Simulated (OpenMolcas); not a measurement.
# Li2 (lithium dimer), step by step

Aim: a series of 9 runs (HF/3-21G, CASSCF(2,8)/3-21G, CASPT2(2,8)/3-21G, CASPT2[IPEA 0](2,8)/3-21G, SC-NEVPT2(2,8)/3-21G, PC-NEVPT2(2,8)/3-21G, MC-PDFT[tPBE](2,8)/3-21G, MRCI(2,8)/3-21G, and more) of Li2 (lithium dimer). 

The results are computed with OpenMolcas 26.06.

## Step 1: Starting point

Li2 has 2 atoms, charge 0, and is taken as a singlet. As SMILES, `[Li][Li]`. The Li1–Li2 distance was set to 4.678 Å, away from the relaxed value.

## Step 2: A single-point energy at HF/3-21G (run 1)

File step1.inp:

```
&GATEWAY
 BasLib
 $CurrDir
 Coord
 2
 angstrom
 Li       0.000000       0.000000      -2.004700
 Li       0.000000       0.000000       2.672900
 Basis
 3-21G
 Group
 NoSym

&SEWARD

&SCF
 PrOrbitals
 1 1
```

The basis set 3-21G is read from a file made from the Basis Set Exchange's data (not shown).

Run with:

```console
$ export MOLCAS_MEM=1860
$ pymolcas step1.inp > step1.log
```

The log of the run:

```text
--- Start Module: gateway ---
[...]
--- Stop Module: gateway /rc=_RC_ALL_IS_WELL_ ---
--- Start Module: seward ---
[...]
      Basis functions           18
--- Stop Module: seward /rc=_RC_ALL_IS_WELL_ ---
[...]
--- Start Module: scf ---
[...]
       Convergence after   7 Iterations
[...]
::    Total SCF energy                                -14.7358451243
[...]
      Total spin, S                                     0.0000000000
[...]
      Total electronic charge=    6.000000
      Total            charge=   -0.000000
[...]
      Dipole Moment (debye):
      Origin of the operator (angstrom)=    0.0000    0.0000    0.3341
                   X=  5.8760E-15               Y=  1.7540E-16               Z=  1.6570E-14           Total=  1.7582E-14
      Quadrupole Moment (debye*angstrom):
[...]
--- Stop Module: scf /rc=_RC_ALL_IS_WELL_ ---
[...]
```

It took 2.5 s on 1 thread of Intel Xeon Platinum 8259CL at 2.50GHz (Skylake/Cascade Lake), shared host; peak memory 0.37 GiB.

## Step 3: A single-point energy at CASSCF(2,8)/3-21G (run 2)

File step2.inp:

```
&GATEWAY
  BASLIB=$CurrDir
  COORD
  2
  angstrom
  Li       0.000000       0.000000      -2.004700
  Li       0.000000       0.000000       2.672900
  BASIS=3-21G
  GROUP=NoSym

&SEWARD

&RASSCF
  FILEORB=$CurrDir/step1.ScfOrb
  SPIN=1
  NACTEL=2 0 0
  INACTIVE=2
  RAS2=8
  ORBLISTING=Nothing
  ORBAPPEAR=Compact
```

The basis set 3-21G is read from a file made from the Basis Set Exchange's data (not shown).

Run with:

```console
$ export MOLCAS_MEM=1860
$ pymolcas step2.inp > step2.log
```

The log of the run:

```text
--- Start Module: gateway ---
[...]
--- Stop Module: gateway /rc=_RC_ALL_IS_WELL_ ---
--- Start Module: seward ---
[...]
      Basis functions           18
--- Stop Module: seward /rc=_RC_ALL_IS_WELL_ ---
[...]
--- Start Module: rasscf ---
[...]
      Number of active orbitals                  8
[...]
      Spin quantum number                      0.0
[...]
      Active orbitals                            8
[...]
      Number of CSFs                            36
[...]
      Number of root(s) required                 1
[...]
      Convergence after 32 iterations
[...]
      printout of CI-coefficients larger than  0.05 for root  1
      energy=     -14.770396
      conf/sym  11111111     Coeff  Weight
             1  20000000  -0.88432 0.78202
             3  02000000   0.44534 0.19832
             6  00200000   0.07776 0.00605
            10  00020000   0.07776 0.00605
            27  00002000   0.08661 0.00750
      Natural orbitals and occupation numbers for root  1
      sym 1:   1.564041   0.396648   0.012093   0.012093   0.015002   0.000030   0.000030   0.000064
      ************************************************************************************************************************
      *                                                    Final results                                                     *
[...]
::    RASSCF root number  1 Total energy:    -14.77039582
[...]
      Total electronic charge=    6.000000
      Total            charge=   -0.000000
[...]
      Dipole Moment (debye):
      Origin of the operator (angstrom)=    0.0000    0.0000    0.3341
                   X=  2.7835E-08               Y= -2.4293E-09               Z=  7.4315E-08           Total=  7.9394E-08
      Quadrupole Moment (debye*angstrom):
[...]
--- Stop Module: rasscf /rc=_RC_ALL_IS_WELL_ ---
[...]
```

It took 3.6 s on 1 thread of Intel Xeon Platinum 8259CL at 2.50GHz (Skylake/Cascade Lake), shared host; peak memory 0.37 GiB.

Runs 3 to 8 aren't shown in full; the table further down has their settings and results.

## Step 4: A single-point energy at MRACPF(2,8)/3-21G (run 9)

File step9.input:

```
>>> EXPORT MOLCAS_PRINT=2

&GATEWAY
 BasLib = $CurrDir
 Coord
 2
 angstrom
 Li       0.000000       0.000000      -2.004700
 Li       0.000000       0.000000       2.672900
 Basis = 3-21G
 Group = NoSym

&SEWARD

&RASSCF
 FileOrb = $CurrDir/step2.RasOrb
 Spin = 1
 Nactel = 2 0 0
 Inactive = 2
 Ras2 = 8
 OrbListing = Nothing
 OrbAppear = Compact

&MOTRA
 LumOrb
 Frozen = 0

&GUGA
 Electrons = 6
 Spin = 1
 Inactive = 2
 Active = 8
 CIAll = 1

&MRCI
 ACPF
```

The basis set 3-21G is read from a file made from the Basis Set Exchange's data (not shown).

Run with:

```console
$ export MOLCAS_MEM=1860
$ pymolcas step9.input > step9.log
```

The log of the run:

```text
--- Start Module: gateway ---
[...]
--- Stop Module: gateway /rc=_RC_ALL_IS_WELL_ ---
[...]
      Basis functions           18
[...]
      Number of active orbitals                  8
[...]
      Spin quantum number                      0.0
[...]
      Active orbitals                            8
[...]
      Number of CSFs                            36
[...]
      Number of root(s) required                 1
[...]
      Convergence after  7 iterations
[...]
      printout of CI-coefficients larger than  0.05 for root  1
      energy=     -14.770397
      conf/sym  11111111     Coeff  Weight
             1  20000000  -0.88424 0.78188
             3  02000000   0.44544 0.19842
             6  00200000   0.07774 0.00604
            10  00020000   0.07774 0.00604
            27  00002000   0.08688 0.00755
      Natural orbitals and occupation numbers for root  1
      sym 1:   1.563759   0.396840   0.012088   0.012088   0.015095   0.000030   0.000030   0.000071
      ************************************************************************************************************************
      *                                                    Final results                                                     *
[...]
::    RASSCF root number  1 Total energy:    -14.77039651
[...]
      Dipole Moment (debye):
      Origin of the operator (angstrom)=    0.0000    0.0000    0.3341
                   X= -1.9500E-08               Y=  1.6934E-09               Z=  2.3642E-08           Total=  3.0693E-08
      Quadrupole Moment (debye*angstrom):
[...]
      *** WARNING: Default frozen orbitals is overwritten by user input.
      *** Default values:   2
[...]
--- Start Module: guga ---
[...]
--- Stop Module: guga /rc=_RC_ALL_IS_WELL_ ---
--- Start Module: mrci ---
[...]
       USE THE DEFAULT ACPF G-VALUE GFAC=  0.33333333333333331
[...]
    MR ACPF CALCULATION.
[...]
            REFERENCE CI ENERGY:   -14.77039651
[...]
        ACPF CORRELATION ENERGY:    -0.00069477
                    ACPF ENERGY:   -14.77109128
[...]
      Total electronic charge=    6.000000
      Total            charge=    0.000000
[...]
  ACPF State   1     Total energy:    -14.77109128
[...]
--- Stop Module: mrci /rc=_RC_ALL_IS_WELL_ ---
[...]
```

Run time: 3.6 s. Hardware: 1 thread of Intel Xeon Platinum 8259CL at 2.50GHz (Skylake/Cascade Lake), shared host; peak memory 0.37 GiB.

## Step 5: All runs side by side

| run | level | active rule | inactive | energy (Eh) | dipole moment (D) of the reference | wall time |
| --- | --- | --- | --- | --- | --- | --- |
| 1 | HF/3-21G | – | – | -14.735845 | 0.00 | 2.5 s |
| 2 | CASSCF(2,8)/3-21G | full valence | 2 | -14.770396 | 0.00 | 3.6 s |
| 3 | CASPT2(2,8)/3-21G | full valence | 2 | -14.771014 | 0.00 | 3.3 s |
| 4 | CASPT2[IPEA 0](2,8)/3-21G | full valence | 2 | -14.771029 | 0.00 | 3.3 s |
| 5 | SC-NEVPT2(2,8)/3-21G | full valence | 2 | -14.771028 | 0.00 | 3.9 s |
| 6 | PC-NEVPT2(2,8)/3-21G | full valence | 2 | -14.771028 | 0.00 | 4.2 s |
| 7 | MC-PDFT[tPBE](2,8)/3-21G | full valence | 2 | -14.825291 | 0.00 | 3 s |
| 8 | MRCI(2,8)/3-21G | full valence | 2 | -14.771091 | 0.00 | 3.3 s |
| 9 | MRACPF(2,8)/3-21G | full valence | 2 | -14.771091 | 0.00 | 3.6 s |

## Step 6: Results

| quantity | value |
| --- | --- |
| run 9, MRACPF(2,8)/3-21G: total energy | -14.77109 Eh |
| run 9, MRACPF(2,8)/3-21G: dipole moment (CASSCF density) | 0.00 D |

What this shows: Below the HF energy at the same shape and in the same basis (3-21G): CASSCF(2,8) -34.6 mEh; CASPT2(2,8) -35.2 mEh; CASPT2[IPEA 0](2,8) -35.2 mEh; SC-NEVPT2(2,8) -35.2 mEh; PC-NEVPT2(2,8) -35.2 mEh; MRCI(2,8) -35.2 mEh. Active-space methods hold only the correlation inside their space unless a perturbation or CI step follows. All runs together took 31 s, the longest 4.2 s.
